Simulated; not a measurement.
The input, for the program:

```yaml
crystal:
  periodic: [false, false, false]
  atoms:
    - {symbol: Ge, position_ang: [0.000000, 0.000000, 0.000000]}
    - {symbol: O, position_ang: [0.000000, 0.000000, 1.622593]}
basis:
  gaussian: {orbitals: STO-3G}
magnetization: {spin_polarized: false}
hamiltonian: {xc: {name: PBE}}
correlation: {method: bccd, electrons: outside_noble_gas}
accuracy: high
```

```sh
$ dft run in.yaml --threads 1 --pin off --events-out ev --progress --plain --max-ram 2176MiB
```

Output:

```
303 factors; integrals over basis functions are off by at most 4.1e-9 eV
mean field evaluation 1: about -57632.5300 eV, gradient 2.3e2 eV
mean field evaluation 2: about -57632.5115 eV, gradient 2.3e2 eV
mean field evaluation 4: about -57816.8341 eV, gradient 5.4e1 eV
mean field evaluation 8: about -57869.5682 eV, gradient 3.1e1 eV
mean field evaluation 16: about -57872.2445 eV, gradient 1.0e-2 eV
mean field evaluation 32: about -57795.7570 eV, gradient 7.5e1 eV
mean field evaluation 64: about -57820.8943 eV, gradient 6.8e1 eV
mean field -57872.24451508 eV, -2126.7657587129 hartree, gradient 2.1e-8 eV, S^2 0.000000; 2 other end points of the search recorded, 0 dependent functions left out
15 core orbitals not correlated, not the lowest: weight in the atoms' cores, before any rotation towards them, 0.895 or more for the frozen orbitals, at most 0.020 for the correlated occupied ones
reference -57837.59391303 eV, -2125.4923725747 hartree; 5, 5 occupied and 3, 3 virtual orbitals, 303 factors
second order -4.83523368 eV of doubles, -0.45942079 eV of singles
cycle   1  -1.96993998 eV  change     3.2e0 eV  update   3.5e-1
cycle   2  -3.93417390 eV  change    -2.0e0 eV  update   3.0e-1
cycle   3  -3.95001670 eV  change   -1.6e-2 eV  update   3.0e-2
cycle   4  -3.95331645 eV  change   -3.3e-3 eV  update   1.4e-2
cycle   5  -3.98862167 eV  change   -3.5e-2 eV  update   5.1e-3
cycle   6  -3.97695231 eV  change    1.2e-2 eV  update   2.5e-3
cycle   7  -3.97824166 eV  change   -1.3e-3 eV  update   3.7e-4
cycle   8  -3.97824637 eV  change   -4.7e-6 eV  update   6.3e-5
cycle   9  -3.97836524 eV  change   -1.2e-4 eV  update   1.6e-5
cycle  10  -3.97828925 eV  change    7.6e-5 eV  update   1.9e-5
cycle  11  -3.97828835 eV  change    8.9e-7 eV  update   5.3e-7
cycle  12  -3.97828889 eV  change   -5.3e-7 eV  update   1.4e-7
cycle  13  -3.97828854 eV  change    3.5e-7 eV  update   1.3e-7
cycle  14  -3.97828860 eV  change   -6.4e-8 eV  update   6.1e-8
cycle  15  -3.97828860 eV  change   -1.7e-9 eV  update   2.8e-8
cycle  16  -3.97828858 eV  change    2.1e-8 eV  update   1.4e-8
cycle  17  -3.97828859 eV  change   -1.2e-8 eV  update   5.9e-9
cycle  18  -3.97828859 eV  change    4.8e-9 eV  update   1.7e-9
cycle  19  -3.97828859 eV  change   -1.7e-9 eV  update  4.1e-10
cycle  20  -3.97828859 eV  change  -1.9e-11 eV  update  8.5e-11
WARN: the results are in doubt because among natural orbitals full CI differs from the method by -0.597 eV
Total energy: -57841.57220162 eV, -2125.6385719839 hartree
In doubt: among natural orbitals full CI differs from the method by -0.597 eV
```

Ran on 1 thread of AMD EPYC 7R43, shared host: 3.2 s wall, 0.2 GiB peak host memory.
